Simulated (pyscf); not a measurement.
## Addition across a multiple bond or ene-type step: `[SeH2]` + `[CH2]=[CH2]` -> `[CH3][CH2][SeH]`

Gas phase, singlet surface, charge 0. Bonds broken: Se1–H2. Bonds formed: Se1–C4, H2–C5. PySCF, gas phase, ωB97X-D3(BJ)/def2-SVP geometries. Correlated levels are frozen-core, on RHF or UHF. ΔMP2 is the change of the MP2 total energy from the triple- to the quadruple-zeta basis.

Transition state (Å):

```xyz
9

Se     0.2726    -1.2558     0.5657
H     -1.2408    -0.2852     0.5147
H      0.9328    -2.3393     1.3429
C     -0.3993     0.6651    -1.1568
C     -1.5444     0.6604    -0.3530
H      0.4386     1.3365    -0.9520
H     -0.3392     0.0635    -2.0674
H     -2.4616     0.2329    -0.7765
H     -1.6861     1.5024     0.3357
```

One imaginary mode, 1212i cm⁻¹; descent along it reached the two sides named, in the forms told below.

```json
[
 {"bond": "Se1–H2", "change": "breaks", "reactant side (Å)": "1.463", "saddle": "1.799", "product side": "2.7"},
 {"bond": "Se1–C4", "change": "forms", "reactant side (Å)": "3.4", "saddle": "2.7", "product side": "1.956"},
 {"bond": "H2–C5", "change": "forms", "reactant side (Å)": "3.2", "saddle": "1.319", "product side": "1.102"}
]
```

Electronic energies relative to the separated reactants (kcal/mol):

```json
[
 {"level": "ωB97X-D3(BJ)/def2-TZVP", "barrier": "44.5", "reaction energy": "-28.5", "reverse barrier": "73.1"},
 {"level": "PBE/def2-TZVP", "barrier": "31.9", "reaction energy": "-25.2", "reverse barrier": "57.0"},
 {"level": "r²SCAN/def2-TZVP", "barrier": "35.0", "reaction energy": "-26.3", "reverse barrier": "61.3"},
 {"level": "B3LYP-D3(BJ)/def2-TZVP", "barrier": "38.1", "reaction energy": "-23.8", "reverse barrier": "61.9"},
 {"level": "PBE0-D3(BJ)/def2-TZVP", "barrier": "36.5", "reaction energy": "-29.0", "reverse barrier": "65.5"},
 {"level": "M06-2X/def2-TZVP", "barrier": "43.5", "reaction energy": "-26.3", "reverse barrier": "69.8"},
 {"level": "ωB97M-D3(BJ)/def2-TZVP", "barrier": "45.0", "reaction energy": "-24.6", "reverse barrier": "69.6"},
 {"level": "HF/def2-TZVP", "barrier": "64.4", "reaction energy": "-18.5", "reverse barrier": "82.9"},
 {"level": "MP2/def2-QZVPP", "barrier": "40.5", "reaction energy": "-28.0", "reverse barrier": "68.5"},
 {"level": "CCSD/def2-TZVPP", "barrier": "48.0", "reaction energy": "-24.1", "reverse barrier": "72.2"},
 {"level": "CCSD(T)/def2-TZVPP", "barrier": "42.7", "reaction energy": "-24.5", "reverse barrier": "67.1"},
 {"level": "CCSD(T)/def2-TZVPP + ΔMP2(QZVPP)", "barrier": "41.6", "reaction energy": "-24.6", "reverse barrier": "66.2"}
]
```

With CCSD(T)/def2-TZVPP + ΔMP2(QZVPP) energies and thermal terms (ideal gas, 1 atm, RRHO with modes under 100 cm⁻¹ raised to 100, one conformer, R ln 2 for chiral ones without a mode under 150 cm⁻¹), in kcal/mol:

| T (K) | ΔH‡ | ΔG‡ | ΔH | ΔG |
|---|---|---|---|---|
| 298 | 41.0 | 51.1 | -20.2 | -10.6 |
| 600 | 41.4 | 61.3 | -20.1 | -0.9 |
| 900 | 42.1 | 71.1 | -19.5 | +8.6 |
| 1200 | 42.9 | 80.6 | -18.6 | +17.8 |

The saddle has a mirror plane, which the descent keeps. On the product side it therefore ends with the methyl group eclipsed, which is a top of the methyl rotation and not a stable conformer, 3.5 kcal/mol over the lowest minimum found and 69.6 kcal/mol under the saddle at ωB97X-D3(BJ)/def2-TZVP. This is the saddle that the search found; another between the same sides may lie lower. The CCSD(T) − MP2 part came from the unnamed code, without density fitting, on the same reference. The frozen core leaves the outer d or s,p core shells of the metals and heavy elements correlated in the MP2 and CC values, and def2-TZVPP describes them poorly, which can shift differences by a few kcal/mol. Elements up to Kr have no core potential and no relativistic terms here.
